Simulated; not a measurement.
A run for the program: R-PBE0/def2-TZVPPD on C2H2 (SMILES C#C). Files ending in .json are basis or fitting sets from the Basis Set Exchange.

Input:
```yaml
crystal:
  periodic: [false, false, false]
  atoms:
    - {symbol: C, position_ang: [-0.55196245, -0.41986734, 3.03449595]}
    - {symbol: C, position_ang: [0.29428695, 0.41822610, 3.16158644]}
    - {symbol: H, position_ang: [-1.30329971, -1.16464839, 2.92608398]}
    - {symbol: H, position_ang: [1.04564132, 1.16172677, 3.27835398]}
basis:
  gaussian:
    orbitals: def2-TZVPPD.json
hamiltonian:
  xc: {name: PBE0}
scf: {lower_state_search: off}
```

Program output:

```
WARN dft: RAYON_NUM_THREADS=2 ignored (pool sized by the plan → 2); use --threads N
Functional definition: PBE0
these checks for a lower state are left out or cut short: stability, starts, cluster_reference, orbital_swaps, neighbouring_geometries, increment
integrals: 0.01 GiB planned
466 factors; their error is unknown
mean field: 0.23 GiB planned
mean field evaluation 1: about -2098.3167 eV, gradient 4.1e1 eV
mean field evaluation 2: about -2098.3928 eV, gradient 3.9e1 eV
mean field evaluation 4: about -2102.2744 eV, gradient 9.3e-2 eV
mean field evaluation 8: about -2102.2748 eV, gradient 9.3e-4 eV
mean field -2102.27475550 eV, -77.2571722916 hartree, gradient 4.8e-6 eV, S^2 0.000000; 0 other end points of the search recorded, 0 dependent functions left out
reference -2102.27477619 eV, -77.2571730518 hartree; 7, 7 occupied and 101, 101 virtual orbitals, 466 factors
Total energy: -2102.27477619 eV, -77.2571730518 hartree
Checks for a lower state left out: stability, starts, cluster_reference, orbital_swaps, neighbouring_geometries, increment
```

Self-consistency was reached.

Cost: very roughly 0.3 core-seconds.
